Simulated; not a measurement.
Antifluorite Mg2Sn was calculated with r²SCAN (plane waves, PAW).

Settings: plane-wave cutoff 560 eV, 10×10×10 k mesh, Fermi–Dirac smearing 0.01 eV, scalar-relativistic PAW data made under PBE.

Pressure at four volumes; x = ln(V/25.757 Å³). One pressure is withheld.

```tsv
V (Å³/atom)	x	P (GPa)
24.211	-0.0619	3.23
25.757	0.0000	0.00
26.787	0.0392	-1.67
27.302	0.0583	?
```

Task: Pass a parabola P(x) through the three rows shown, estimate the bulk modulus and its pressure derivative near zero pressure, and predict the withheld pressure.

Result: Slopes between the rows: (0.00 − (3.23))/(0.0000 − (-0.0619)) = -52.18 and (-1.67 − (0.00))/(0.0392 − (0.0000)) = -42.60 GPa. Their difference over the span 0.1011 is c = 9.58/0.1011 = 94.8 GPa, so P(x) = 3.23 + (-52.18)(x − (-0.0619)) + 94.8 (x − (-0.0619))(x − (0.0000)). At the middle row B = −dP/dx = −[-52.18 + 94.8 × 0.0619] = 46.3 GPa, and B′ = dB/dP = 2c/B = 4.1. At x = 0.0583 the parabola gives -2.38 GPa; the run gives -2.38 GPa. The Birch–Murnaghan fit to the energies at all volumes has B0 = 46.0 GPa and B′ = 4.1.

Spin–orbit coupling is not included.

The program is a code for electronic structure.
